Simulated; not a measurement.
From input file to script: C3H4FNO (charge +1), SMILES NC(=O)[CH+][CH]F.

```yaml
crystal:
  periodic: [false, false, false]
  atoms:
    - { symbol: "N", position_ang: [-1.8762, 0.0365, -0.1186] }
    - { symbol: C, position_ang: [-0.4839, 0.2487, -0.348] }
    - { symbol: O, position_ang: [-0.1153, 1.0204, -1.2735] }
    - { symbol: C, position_ang: [0.5139, -0.4308, 0.491] }
    - { symbol: C, position_ang: [1.9797, -0.2407, 0.2827] }
    - { symbol: F, position_ang: [2.3242, 1.0777, 0.5161] }
    - { symbol: H, position_ang: [-2.5872, 0.5175, -0.7132] }
    - { symbol: H, position_ang: [-2.2014, -0.5992, 0.6433] }
    - { symbol: H, position_ang: [0.186, -1.1031, 1.2728] }
    - { symbol: H, position_ang: [2.2601, -0.5269, -0.7526] }
accuracy: medium
basis:
  gaussian:
    orbitals: "6-31G*"
hamiltonian:
  xc: b3lyp
magnetization:
  spin_polarized: true
  initial_magnetization: 1.0
total_charge: 1.0
```

`energy.py`:
```python
# -*- coding: utf-8 -*-
import argparse

import dft

parser = argparse.ArgumentParser(description="Electronic structure of the C3H4FNO(+) molecule.")
parser.add_argument("--basis", default="6-31G*", help="basis")
parser.add_argument("--xc", required=True, help="exchange-correlation functional")
parser.add_argument("--net-charge", type=int, required=True, help="electrons removed")
args = parser.parse_args()

GEOMETRY = """
N    -1.87620    0.03650   -0.11860
C    -0.48390    0.24870   -0.34800
O    -0.11530    1.02040   -1.27350
C     0.51390   -0.43080    0.49100
C     1.97970   -0.24070    0.28270
F     2.32420    1.07770    0.51610
H    -2.58720    0.51750   -0.71320
H    -2.20140   -0.59920    0.64330
H     0.18600   -1.10310    1.27280
H     2.26010   -0.52690   -0.75260
"""

mol = dft.Crystal.molecule()
for line in GEOMETRY.strip().splitlines():
    symbol, *xyz = line.split()
    mol = mol.atom(symbol, [float(v) for v in xyz])

base = (
    mol.calculation()
    .basis(gaussian=args.basis)
    .functional(args.xc)
    .charge(args.net_charge)
    .spin("collinear", total=1)
    .accuracy("medium")
)
r = base.session().plan(threads=1).execute().report

for key in ("converged", "free_energy_ev", "reference_energy_ev", "n_frozen", "n_occupied", "n_virtual"):
    print(f"{key:22s} {r[key]}")

field = r["mean_field"]
print("<S^2> =", round(abs(field["state"]["spin_squared"]), 4), " all-electron relativity setting:", field["relativity"])
print("passes:", field["passes"])
if "symmetry" in field:
    print("occupied orbitals by irrep:", field["symmetry"]["occupied"])
```

```console
$ python energy.py --xc B3LYP --net-charge 1
converged              True
free_energy_ev         -9417.177203418183
reference_energy_ev    -9417.177203418183
n_frozen               0
n_occupied             [23, 22]
n_virtual              [75, 76]
<S^2> = 1.0425  all-electron relativity setting: none
passes: {'evaluations': 76, 'products': 340}
occupied orbitals by irrep: [{'A': 23}, {'A': 22}]
```

Reading the output:
- These settings explore the input space; basis and method may be short of convergence.
- The geometry is a force-field or estimated start, not a minimum of this method, and the basis set is short of its limit.
- The species is open-shell (spin multiplicity 2).
- The expectation value of S² is noticeably off S(S+1) in at least one run, so that state is spin-contaminated.
- Timing: 34 s on 1 thread of Intel(R) Xeon(R) Platinum 8259CL CPU @ 2.50GHz (Skylake/Cascade Lake) (shared host), peak memory 0.34 GiB.

(A comment or docstring line of the script was reworded after the run, the code is as it ran; lines on the test bed's own set-up are left out of the output.)
